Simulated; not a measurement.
For 1T (CdI2-type) HfTe2, RPBE (plane waves, PAW) gives:

| Quantity | Value |
|---|---|
| lattice parameter a | 4.040 Å |
| c axis length | 9.043 Å |
| formation enthalpy | -0.851 eV/atom |

Problem. What does PBE0 (plane waves, PAW) give for the same quantities?

Solution. 
- lattice constant a: 4.004 Å (slightly shorter)
- lattice parameter c: 7.122 Å (decreases by 21 %)
- formation enthalpy: -1.017 eV/atom (moves by -0.166 eV/atom)

Changes are worked out from the printed values.

Unless a cell is named, each level is at its own relaxed cell (RPBE 42.61, PBE0 32.96 Å³/atom).

Levels without +SOC leave out spin–orbit coupling, which shifts energies and cells of such heavy elements.

Caveats: an element that serves as reference has a cell well above its measured volume (RPBE); the cell comes from a level without a dispersion term, which matters for the spacing of layers, chains or molecules (RPBE, PBE0); the relaxation could not lower the start's symmetry, so the cell can be a saddle point above a distorted one (RPBE, PBE0). The program's density-functional and Hartree–Fock values are scalar-relativistic unless marked +SOC, with PAW data made under PBE.
